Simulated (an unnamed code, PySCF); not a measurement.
Species: disulfane, H₂S₂ (charge 0, singlet). 
Geometry from a B3LYP-D3(BJ)/def2-TZVP (unnamed code) optimisation:
```
S
H 1 1.3476
S 1 2.0719 2 98.52
H 3 1.3476 1 98.52 2 -90.39
```
Charge 0, spin multiplicity 1.


Quantity: enthalpy of formation at 298 K (from the atomisation energy, B3LYP-D3(BJ)/def2-TZVP harmonic zero-point and thermal terms from PySCF, and the atoms' enthalpies of formation in the G2/97 table; no spin-orbit terms, and no core term in the frozen-core levels), in eV. Valence correlation only, unless marked. UHF or UKS for open shells. No spin-orbit coupling. Non-relativistic. The coupled-cluster limit lacks core correlation, which all-electron functionals hold. CBS(X,Y): correlation extrapolated as X^-3; Hartree-Fock from the larger set. The bracket is a focal-point correction in the basis named.

```json
[
 {"level": "HF/aug-cc-pV(D+d)Z", "program": "unnamed code", "enthalpy of formation at 298 K (eV)": "4.03", "minus last row": "3.93"},
 {"level": "HF/def2-SVP", "program": "unnamed code", "enthalpy of formation at 298 K (eV)": "4.23", "minus last row": "4.13"},
 {"level": "HF/def2-TZVPPD", "program": "unnamed code", "enthalpy of formation at 298 K (eV)": "3.88", "minus last row": "3.78"},
 {"level": "PBE-D4/def2-TZVPD", "program": "unnamed code + dftd4", "enthalpy of formation at 298 K (eV)": "-0.13", "minus last row": "-0.23"},
 {"level": "BP86-D3(BJ)/def2-TZVPD", "program": "PySCF + dftd3", "enthalpy of formation at 298 K (eV)": "-0.37", "minus last row": "-0.47"},
 {"level": "CAM-B3LYP-D4/def2-TZVPD", "program": "unnamed code + dftd4", "enthalpy of formation at 298 K (eV)": "0.26", "minus last row": "0.16"},
 {"level": "PBE-QIDH/def2-TZVPD", "program": "unnamed code", "enthalpy of formation at 298 K (eV)": "0.39", "minus last row": "0.29"},
 {"level": "MP2/def2-TZVPP", "program": "unnamed code", "enthalpy of formation at 298 K (eV)": "0.52", "minus last row": "0.42"},
 {"level": "SCS-MP2/aug-cc-pV(T+d)Z", "program": "unnamed code", "enthalpy of formation at 298 K (eV)": "0.37", "minus last row": "0.27"},
 {"level": "CCSD/cc-pV(T+d)Z", "program": "unnamed code", "enthalpy of formation at 298 K (eV)": "0.80", "minus last row": "0.70"},
 {"level": "CCSD(T)/6-31G", "program": "unnamed code", "enthalpy of formation at 298 K (eV)": "4.21", "minus last row": "4.11"},
 {"level": "CCSD(T)/def2-SVPD", "program": "unnamed code", "enthalpy of formation at 298 K (eV)": "1.24", "minus last row": "1.14"},
 {"level": "RI-MP2/CBS(aug-cc-pV(T+d)Z,aug-cc-pV(Q+d)Z)+[CCSD(T)-MP2]/aug-cc-pV(T+d)Z", "program": "unnamed code", "enthalpy of formation at 298 K (eV)": "0.08", "minus last row": "-0.02"},
 {"level": "RI-MP2/CBS(def2-TZVPPD,def2-QZVPPD)+[CCSD(T)-MP2]/def2-QZVPPD", "program": "unnamed code", "enthalpy of formation at 298 K (eV)": "0.10", "minus last row": "0.00"},
 {"level": "CCSD(T)/CBS(def2-TZVPPD,def2-QZVPPD)", "program": "unnamed code", "enthalpy of formation at 298 K (eV)": "0.10", "minus last row": "0.00"}
]
```
